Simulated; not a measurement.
Input file for the program: R-wB97X-V/def2-TZVPPD on CH3Cl (SMILES CCl) with ghost functions, monomers drawn apart or pushed together. Files ending in .json are basis or fitting sets from the Basis Set Exchange.

Input:
```yaml
crystal:
  periodic: [false, false, false]
  atoms:
    - {symbol: C, position_ang: [0.97991207, 0.48506851, -0.20187749]}
    - {symbol: Cl, position_ang: [1.16564603, -1.25024077, 0.23434280]}
    - {symbol: H, position_ang: [0.16697988, 0.56429505, -0.91666942]}
    - {symbol: H, position_ang: [0.75548025, 1.03590559, 0.70651581]}
    - {symbol: H, position_ang: [1.91430297, 0.82080869, -0.64034747]}
basis:
  gaussian:
    orbitals: def2-TZVPPD.json
    ghost_atoms:
      - {symbol: C, position_ang: [0.51932931, -0.29454453, 3.56953816]}
      - {symbol: O, position_ang: [0.36776842, 0.88611080, 3.40189884]}
      - {symbol: H, position_ang: [-0.32372389, -1.00725588, 3.51741122]}
      - {symbol: H, position_ang: [1.50908656, -0.73294383, 3.79224828]}
hamiltonian:
  xc: {name: wB97X-V}
scf: {lower_state_search: off}
```

The log:

```
WARN dft: RAYON_NUM_THREADS=1 ignored (pool sized by the plan → 1); use --threads N
Functional definition: wB97X-V
these checks for a lower state are left out or cut short: stability, starts, cluster_reference, orbital_swaps, neighbouring_geometries, increment
integrals: 0.21 GiB planned
1120 factors; their error is unknown
integrals: 0.25 GiB planned
329 factors; integrals over basis functions are off by at most 3.9e-5 eV
mean field: 1.59 GiB planned
mean field evaluation 1: about -13606.4833 eV, gradient 1.9e1 eV
mean field evaluation 2: about -13606.9905 eV, gradient 1.1e1 eV
mean field evaluation 4: about -13607.2724 eV, gradient 5.3e-1 eV
mean field evaluation 8: about -13607.2866 eV, gradient 1.8e-2 eV
mean field -13607.28663784 eV, -500.0585605905 hartree, gradient 2.7e-6 eV, S^2 0.000000; 0 other end points of the search recorded, 0 dependent functions left out
reference -13607.28663537 eV, -500.0585604996 hartree; 13, 13 occupied and 237, 237 virtual orbitals, 1120 factors
Total energy: -13607.28663537 eV, -500.0585604996 hartree
Checks for a lower state left out: stability, starts, cluster_reference, orbital_swaps, neighbouring_geometries, increment
```

The run converged.

Cost: about 6 core-seconds (a rough figure).
